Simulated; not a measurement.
According to DFT-r²SCAN with PAW potentials, SiO2 in the orthorhombic phase (Pbcn; Si on 4c, O on 8d) relaxes to a = 4.071 Å, b = 5.030 Å, c = 4.483 Å. Si has 6 nearest neighbours from 1.76 Å (octahedral); O has 3 nearest neighbours from 1.76 Å (trigonal planar). Against the elements it lies at -269 kJ/mol of atoms, with no fitted shifts.

The Kohn–Sham gap is 6.77 eV (direct). The valence maximum lies at Γ and the conduction minimum at Γ. HSE06 on the same cell gives 7.87 eV. The electron mass is 0.39, 0.43, 0.43 mₑ (principal values). The hole mass is 0.40, 3.9, 4.9 mₑ (principal values).

The bulk modulus is 327 GPa. The elastic constants imply a Debye temperature near 1230 K. Born charges are Si +3.96, O -1.98 e. Without the LO–TO term the highest mode at Γ lies at 934 cm⁻¹. Bader charges are Si +3.35, O -1.67 e.

Measured, for comparison: V (Å³/atom) 7.57 [room temperature; 300 K; as given in Stixrude, Lithgow-Bertelloni (2024), HeFESTo parameters 010123, as shipped in burnman 2.1.0] against 7.65. The calculation is for a static lattice.

The workflow started from a Materials Project entry (that database holds measured and hypothetical structures alike); the Crystallography Open Database copy checked does not list it. It is not the phase usual at ambient conditions (space group No. 92, 152, 154). The cell was relaxed with r²SCAN under the symmetry of its start; of distortions, only those at the zone centre were tested. The references are the lowest solids computed at this level, not always the standard phases (solids in place of the gases).

Potentials: the earlier of the program's two PAW sets. The files were generated under PBE; for other functionals the program regenerates the frozen cores, and for LDA and PBEsol the local potential too.
